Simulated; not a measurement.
Program: an electronic-structure code.

input.yaml

```yaml
crystal:
  periodic: [false, false, false]
  atoms:
    - { symbol: Si, position_ang: [0.033763, 0.001109, 0.073807] }
    - { symbol: H, position_ang: [-0.04342, -0.104647, 1.548619] }
    - { symbol: H, position_ang: [1.465337, 0.110429, -0.287521] }
    - { symbol: "N", position_ang: [-0.678399, 1.384942, -0.620704] }
    - { symbol: H, position_ang: [-1.65236, 1.57432, -0.563306] }
    - { symbol: H, position_ang: [-0.145748, 2.205002, -0.796459] }
    - { symbol: "N", position_ang: [-0.780834, -1.386547, -0.487877] }
    - { symbol: H, position_ang: [-0.84948, -2.204995, 0.071156] }
    - { symbol: H, position_ang: [-0.909259, -1.579614, -1.454315] }
magnetization:
  spin_polarized: true
  initial_magnetization: 1
basis:
  gaussian: { orbitals: def2-TZVP }
hamiltonian:
  xc: hf
neb:
  order_check: false
  images: 7
  f_tol: 0.05
  max_iterations: 8
  initial_path: linear
  final_atoms:
    - { symbol: Si, position_ang: [-1.93252922, 0.07721821, 0.09701115] }
    - { symbol: H, position_ang: [2.78646215, -0.06314706, 1.57264863] }
    - { symbol: H, position_ang: [2.20624192, 0.24730916, 1.24491426] }
    - { symbol: "N", position_ang: [-1.12728078, 1.28520031, -0.79926372] }
    - { symbol: H, position_ang: [-0.50843991, 1.15504411, -1.56823956] }
    - { symbol: H, position_ang: [-1.26185307, 2.24731864, -0.58963447] }
    - { symbol: "N", position_ang: [-1.35609841, -1.33168568, -0.67187593] }
    - { symbol: H, position_ang: [-1.64746732, -2.23153285, -0.36681907] }
    - { symbol: H, position_ang: [-0.71943536, -1.38572584, -1.4353413] }
```

Run as:

```bash
$ dft run input.yaml --threads 4 --pin off --max-ram 5120MiB --backend cpu --events-out ev --progress --plain --runs-dir out
```

**Question.** Does this input run?

**Answer.** The program refused the input.

```
Error: a molecule whose nuclei and cores have a total charge of 34 cannot have a net charge of 0 together with 1 unpaired electrons
```

Cost: the run behind this (9 atoms in its input) lasted 0.03 s of wall time on 4 threads of Arm Neoverse V2. The host was shared, and the program was a development build.
